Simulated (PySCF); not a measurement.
A species of formula C4H6F2 has this rotational fingerprint, computed with PySCF, PBE0-D3(BJ)/def2-SVP geometry optimisation, gas phase:

```
Rotational constants : A = 5351, B = 3162, C = 2400 MHz
Dipole components    : |μa| = 0.06 D, |μb| = 0.11 D, |μc| = 0.00 D
Inertial defect      : -43.70 u·Å²
κ                    : -0.48
```

**Question.** Which candidate fits, each taken in the one conformer that was computed?
A. `[CH3:1]/[CH:2]=[CH:3]\[CH:4]([F:5])[F:6]` with C2–C3–C4–F5 -54°
B. `[CH2:1]=[CH:2][CH2:3][CH:4]([F:5])[F:6]` with C1–C2–C3–C4 -122°, C2–C3–C4–F5 -60°
C. `[F:1][CH2:2][C:3]1([F:4])[CH2:5][CH2:6]1` with F1–C2–C3–F4 180°

**Answer.** C. It is FCC1(F)CC1, an asymmetric top, point group Cs. The candidates at the same level (rigid rotor, commonest isotopes):

```
     SMILES  A (MHz)  B (MHz)  C (MHz)  μa (D)  μb (D)  μc (D)  Δ (u·Å²)  point group                        rotor
  C=CCC(F)F     8086     1950     1676    1.69    0.63    0.47    -20.05           C1  near-prolate asymmetric top
C/C=C\C(F)F     7180     2303     1855    2.12    0.70    0.91    -17.48           C1               asymmetric top
 FCC1(F)CC1     5351     3162     2400    0.06    0.11    0.00    -43.70           Cs               asymmetric top
```

`C=CCC(F)F` has A 51 % too high; `C/C=C\C(F)F` has A 34 % too high. In the right answer the mirror of this Cs structure is the ab plane, so μc vanishes by symmetry. No structure here is proved a minimum.

Cost: 3 timed runs behind this (PBE0-D3(BJ)/def2-SVP geometry optimisation; inputs of 12 atoms) took 33 to 87 s of wall time each, on one thread of Arm Neoverse N1 or Arm Neoverse V1 (where recorded). Some hosts were shared, so the times are rough.
